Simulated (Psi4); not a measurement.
# O2 (oxygen): U-wB97M-V/6-31G(d) (spherical functions, sweep point 5)

What is the vertical electron affinity of O2 (oxygen) at U-wB97M-V/6-31G* (spherical functions, sweep point 5)? 

The calculation is run with Psi4 1.11.

4 further runs of the same task are left out: 4 set aside as unsound or not needed.

## (1) Starting point

O2: 2 atoms, total charge 0, spin state triplet. As SMILES, `O=O`. The shape is that of a GFN2-xTB optimisation.

Bond lengths: O1–O2 1.210 Å.

## (2) The energy at U-wB97M-V/6-31G(d) (spherical functions, sweep point 5)

Contents of input.in:

```
memory 1600 MB

molecule system {
  0 3
  O      0.516930    -0.167240     0.266250
  O     -0.516930     0.167240    -0.266250
  symmetry c1
}

set reference uks
set puream true
set scf_type pk
set dft_radial_points 75
set dft_spherical_points 302
set maxiter 150

e_tot, wfn = energy("wb97m-v/6-31G*", return_wfn=True)
```

On the command line:

```
$ psi4 input.in input.out -n 1
```

input.out:

```text
[...]
  Running in c1 symmetry.
[...]
  Nuclear repulsion =   27.987630519836703
[...]
  Multiplicity = 3
[...]
  Nalpha       = 9
  Nbeta        = 7
[...]
    Number of basis functions: 28
[...]
   @UKS iter   1:  -150.25848485429165   -5.34392e-01   7.43766e-03 DIIS/ADIIS
[...]
   @UKS iter   7:  -150.27869558170741   -8.34092e-10   7.45114e-08 DIIS
[...]
   @S^2 Observed:                2.006264276E+00
[...]
    Orbital Energies [Eh]
    ---------------------
    Alpha Occupied:
       1A    -19.508075     2A    -19.508037     3A     -1.430344
       4A     -0.956265     5A     -0.667605     6A     -0.667605
       7A     -0.655032     8A     -0.406022     9A     -0.406022
    Alpha Virtual:
      10A      0.315522    11A      0.858267    12A      0.895966
      13A      0.895966    14A      0.966198    15A      0.997835
      16A      1.014321    17A      1.014321    18A      1.529536
      19A      1.595084    20A      1.595084    21A      1.625854
      22A      1.625858    23A      2.010388    24A      2.010393
      25A      2.561684    26A      2.652012    27A      2.652012
[...]
  @UKS Final Energy:  -150.27869558170741
   => Energetics <=
    Nuclear Repulsion Energy =             27.9876305198367028
    One-Electron Energy =                -261.5940040099422959
    Two-Electron Energy =                  95.6862830366258947
    DFT Exchange-Correlation Energy =     -12.4263641127945270
    Empirical Dispersion Energy =           0.0000000000000000
    VV10 Nonlocal Energy =                  0.0677589845667943
    Total Energy =                       -150.2786955817074102
[...]
 Multipole Moments:
 ------------------------------------------------------------------------------------
     Multipole            Electronic (a.u.)      Nuclear  (a.u.)        Total (a.u.)
 ------------------------------------------------------------------------------------
 L = 1.  Multiply by 2.5417464519 to convert [e a0] to [Debye]
 Dipole X            :         -0.0000000            0.0000000           -0.0000000
 Dipole Y            :          0.0000000            0.0000000            0.0000000
 Dipole Z            :         -0.0000000            0.0000000           -0.0000000
 Magnitude           :                                                    0.0000000
[...]
```

It took 5.4 s on 1 thread of Intel Xeon Platinum 8488C (Sapphire Rapids), shared host; peak memory 0.28 GiB.

## (3) The doublet anion at the same level

Contents of calc.inp:

```
memory 1.6 GB

molecule m {
  -1 2
  O      0.516930    -0.167240     0.266250
  O     -0.516930     0.167240    -0.266250
  symmetry c1
}

set globals {
  basis                6-31G*
  reference            uks
  puream               true
  scf_type             pk
  dft_radial_points    75
  dft_spherical_points 302
  maxiter              150
}

e, wfn = energy('wb97m-v', return_wfn=True)
```

On the command line:

```
$ psi4 calc.inp calc.out -n 1
```

calc.out:

```text
[...]
  Running in c1 symmetry.
[...]
  Nuclear repulsion =   27.987630519836703
[...]
  Multiplicity = 2
[...]
  Nalpha       = 9
  Nbeta        = 8
[...]
    Number of basis functions: 28
[...]
   @UKS iter   1:  -150.15376729702780   -4.29674e-01   1.56144e-02 ADIIS/DIIS
[...]
   @UKS iter   7:  -150.23323511564163   -5.30366e-09   2.49806e-07 DIIS
[...]
   @S^2 Observed:                7.521599829E-01
[...]
    Orbital Energies [Eh]
    ---------------------
    Alpha Occupied:
       1A    -19.011198     2A    -19.011167     3A     -0.959000
       4A     -0.499391     5A     -0.225510     6A     -0.208055
       7A     -0.192227     8A      0.040908     9A      0.075726
    Alpha Virtual:
      10A      0.743162    11A      1.239438    12A      1.286730
      13A      1.313608    14A      1.340440    15A      1.389826
      16A      1.405968    17A      1.414601    18A      1.921670
      19A      2.019137    20A      2.047357    21A      2.063279
      22A      2.063518    23A      2.449256    24A      2.449536
      25A      3.007302    26A      3.068053    27A      3.096748
[...]
  @UKS Final Energy:  -150.23323511564163
   => Energetics <=
    Nuclear Repulsion Energy =             27.9876305198367028
    One-Electron Energy =                -268.7143645786027264
    Two-Electron Energy =                 103.1032880039488475
    DFT Exchange-Correlation Energy =     -12.6808650647344177
    Empirical Dispersion Energy =           0.0000000000000000
    VV10 Nonlocal Energy =                  0.0710760039099531
    Total Energy =                       -150.2332351156416337
[...]
 Multipole Moments:
 ------------------------------------------------------------------------------------
     Multipole            Electronic (a.u.)      Nuclear  (a.u.)        Total (a.u.)
 ------------------------------------------------------------------------------------
 L = 1.  Multiply by 2.5417464519 to convert [e a0] to [Debye]
 Dipole X            :         -0.0000000            0.0000000           -0.0000000
 Dipole Y            :          0.0000000            0.0000000            0.0000000
 Dipole Z            :          0.0000000            0.0000000            0.0000000
 Magnitude           :                                                    0.0000000
[...]
```

Wall time 5.4 s (1 thread of Intel Xeon Platinum 8488C (Sapphire Rapids), shared host); peak memory 0.28 GiB.

## (4) Results

Level: U-wB97M-V/6-31G* (spherical functions, sweep point 5).

| quantity | value |
| --- | --- |
| triplet O2: total energy | -150.27870 Eh |
| triplet O2: dipole moment | 0.00 D |
| triplet O2: HOMO energy (highest over α and β) | -11.05 eV |
| triplet O2: LUMO energy (lowest over α and β) | -0.09 eV |
| triplet O2: ⟨S²⟩ | 2.006 |
| doublet anion: total energy | -150.23324 Eh |
| doublet anion: HOMO energy (highest over α and β) | 2.57 eV |
| doublet anion: LUMO energy (lowest over α and β) | 11.19 eV |
| doublet anion: ⟨S²⟩ | 0.752 |
| vertical electron affinity (to the doublet anion) | -1.237 eV |

What this shows: The anion lies 1.24 eV (119 kJ/mol) above the neutral: the electron isn't bound at this level, and such a value depends on the basis. Without diffuse functions anions come out too high. The HOMO (doublet anion) lies at positive energy, 2.57 eV; only total energies tell whether the electron is bound.
